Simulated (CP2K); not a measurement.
# BH3O2 (SMILES OBO): GFN2-xTB

What is the energy change on altering one bond length of BH3O2 at GFN2-xTB? 

The calculation is run with CP2K 2026.2.

1 further run of the same task is left out (set aside as unsound or not needed).

## 1. Starting point

BH3O2: 6 atoms, total charge 0, spin state singlet. SMILES: `OBO`. The coordinates come from a PBE0-D4/def2-TZVP relaxation. This is one conformer, not always the lowest.

Bond lengths: O1–B2 1.356 Å, B2–O3 1.356 Å, O1–H4 0.958 Å, B2–H5 1.204 Å, O3–H6 0.958 Å. Angles: O1–B2–O3 116.8°, O1–B2–H5 121.6°, O3–B2–H5 121.6°, B2–O1–H4 112.7°, B2–O3–H6 112.7°.

## 2. The energy at GFN2-xTB

The input, molecule.xyz:

```xyz
6

O     -1.176200    -0.524500    -0.251800
B      0.049500     0.028100    -0.072900
O      0.580600    -0.053800     1.172500
H     -1.494700    -0.433500    -1.150600
H      0.637800     0.565600    -0.976100
H      1.445200     0.354100     1.232800
```

The input, qs.inp:

```
&GLOBAL
    PROJECT_NAME qs
    RUN_TYPE ENERGY
    PRINT_LEVEL MEDIUM
&END GLOBAL

&FORCE_EVAL
    METHOD QS
    &DFT
        CHARGE 0
        MULTIPLICITY 1
        ! Quickstep
        &QS
            METHOD XTB
            EPS_DEFAULT 1.0E-10
            &XTB
                GFN_TYPE TBLITE
                &TBLITE
                    METHOD GFN2
                &END TBLITE
                CHECK_ATOMIC_CHARGES F
            &END XTB
        &END QS
        &POISSON
            PERIODIC NONE
            POISSON_SOLVER ANALYTIC
        &END POISSON
        &SCF
            SCF_GUESS ATOMIC
            EPS_SCF 1.0E-06
            MAX_SCF 150
            ADDED_MOS 4
            &DIAGONALIZATION
                ALGORITHM STANDARD
            &END DIAGONALIZATION
            &MIXING
                METHOD DIRECT_P_MIXING
                ALPHA 0.4
            &END MIXING
        &END SCF
        &PRINT
            &MOMENTS
                PERIODIC F
                REFERENCE COM
                MAX_MOMENT 1
            &END MOMENTS
            &MO ON
                ENERGIES T
                OCCUPATION_NUMBERS T
                NDIGITS 6
                &EACH
                    QS_SCF 0
                &END EACH
                ADD_LAST NUMERIC
            &END MO
            &HIRSHFELD OFF
            &END HIRSHFELD
        &END PRINT
    &END DFT
    ! atoms, cell and kinds
    &SUBSYS
        ! box in angstrom
        &CELL
            ABC [angstrom] 12.9 11.1 12.4
            PERIODIC NONE
        &END CELL
        &TOPOLOGY
            COORD_FILE_NAME molecule.xyz
            COORD_FILE_FORMAT XYZ
            &CENTER_COORDINATES
            &END CENTER_COORDINATES
        &END TOPOLOGY
    &END SUBSYS
&END FORCE_EVAL
```

Command:

```
$ OMP_NUM_THREADS=1 cp2k.psmp -i qs.inp > qs.out 2>&1
```

What it wrote:

```text
CP2K| version string:                                       CP2K version 2026.2
[...]
 GLOBAL| Method name                                                        CP2K
[...]
 GLOBAL| Run type                                                         ENERGY
[...]
                             - Atoms:                                          6
[...]
                             - Spherical basis functions:                     15
[...]
 Number of electrons:                                                         18
[...]
  *** SCF run converged in    13 steps ***
[...]
  Fermi energy:                                                -0.19767388526095
[...]
 TB_DIPOLE| Moment [Debye]          0.85370602       0.77990846      -1.31111532
 TB_DIPOLE| Derivative [a.u.]       0.00000000       0.00000000       0.00000000
[...]
 ENERGY| Total FORCE_EVAL ( QS ) energy [hartree]            -10.971050629201549
[...]
```

Run time: 0.28 s. Hardware: 1 thread of Arm Neoverse V1, shared host.

## 3. The distorted shape at the same level

The input, molecule.xyz:

```xyz
6

O     -1.543939    -0.690293    -0.305474
B      0.049500     0.028100    -0.072900
O      0.580600    -0.053800     1.172500
H     -1.862439    -0.599293    -1.204274
H      0.637800     0.565600    -0.976100
H      1.445200     0.354100     1.232800
```

The input, job.inp:

```
&GLOBAL
   PROJECT job
   RUN_TYPE ENERGY
   PRINT_LEVEL MEDIUM
&END GLOBAL
&FORCE_EVAL
   METHOD QUICKSTEP
   &DFT
      # Quickstep
      &QS
         METHOD XTB
         EPS_DEFAULT 1.0E-10
         &XTB
            GFN_TYPE TBLITE
            &TBLITE
               METHOD GFN2
            &END TBLITE
            CHECK_ATOMIC_CHARGES F
         &END XTB
      &END QS
      # cluster boundary conditions
      &POISSON
         PERIODIC NONE
         POISSON_SOLVER ANALYTIC
      &END POISSON
      # self-consistent field
      &SCF
         SCF_GUESS ATOMIC
         EPS_SCF 1.0E-06
         MAX_SCF 150
         ADDED_MOS 4
         &DIAGONALIZATION
            ALGORITHM STANDARD
         &END DIAGONALIZATION
         &MIXING
            METHOD DIRECT_P_MIXING
            ALPHA 0.4
         &END MIXING
      &END SCF
      &PRINT
         &MOMENTS
            PERIODIC F
            REFERENCE COM
            MAX_MOMENT 1
         &END MOMENTS
         &MO ON
            ENERGIES T
            OCCUPATION_NUMBERS T
            NDIGITS 6
            &EACH
               QS_SCF 0
            &END EACH
            ADD_LAST NUMERIC
         &END MO
         &HIRSHFELD OFF
         &END HIRSHFELD
      &END PRINT
   &END DFT
   &SUBSYS
      # box in angstrom
      &CELL
         ABC 13.3 11.3 12.4
         PERIODIC NONE
      &END CELL
      &TOPOLOGY
         COORD_FILE_NAME molecule.xyz
         COORD_FILE_FORMAT XYZ
         &CENTER_COORDINATES
         &END CENTER_COORDINATES
      &END TOPOLOGY
   &END SUBSYS
&END FORCE_EVAL
```

Command:

```
$ OMP_NUM_THREADS=1 cp2k.psmp -i job.inp > job.out 2>&1
```

What it wrote:

```text
CP2K| version string:                                       CP2K version 2026.2
[...]
 GLOBAL| Method name                                                        CP2K
[...]
 GLOBAL| Run type                                                         ENERGY
[...]
                             - Atoms:                                          6
[...]
                             - Spherical basis functions:                     15
[...]
 Number of electrons:                                                         18
[...]
  *** SCF run converged in    18 steps ***
[...]
  Fermi energy:                                                -0.26281703315789
[...]
 TB_DIPOLE| Moment [Debye]          2.52895167       1.45816736      -0.78662778
 TB_DIPOLE| Derivative [a.u.]       0.00000000       0.00000000       0.00000000
[...]
 ENERGY| Total FORCE_EVAL ( QS ) energy [hartree]            -10.915178982348190
[...]
```

It took 0.28 s on 1 thread of Arm Neoverse V1, shared host.

## 4. What came out

Level: GFN2-xTB.

| quantity | value |
| --- | --- |
| first shape: total energy | -10.97105 Eh |
| first shape: dipole moment (from atomic charges alone) | 1.75 D |
| first shape: HOMO energy | -11.69 eV |
| first shape: LUMO energy | -4.48 eV |
| first shape: HOMO–LUMO gap | 7.20 eV |
| first shape: dispersion energy | -4.02 kJ/mol |
| distorted shape: total energy | -10.91518 Eh |
| distorted shape: dipole moment (from atomic charges alone) | 3.02 D |
| distorted shape: HOMO energy | -11.43 eV |
| distorted shape: LUMO energy | -6.26 eV |
| distorted shape: HOMO–LUMO gap | 5.17 eV |
| distorted shape: dispersion energy | -4.00 kJ/mol |
| energy change with the O1–B2 bond stretched from 1.356 to 1.763 Å | 1.520 eV |

**Reading.** With the O1–B2 bond stretched from 1.356 to 1.763 Å the energy rises by 1.52 eV (35 kcal/mol). The first shape isn't relaxed at this level, so the change isn't measured from a minimum. The dipole (first shape) comes from point charges on the atoms alone, without atomic dipoles, so it is partial. The dipole (distorted shape) comes from point charges on the atoms alone, without atomic dipoles, so it is partial.
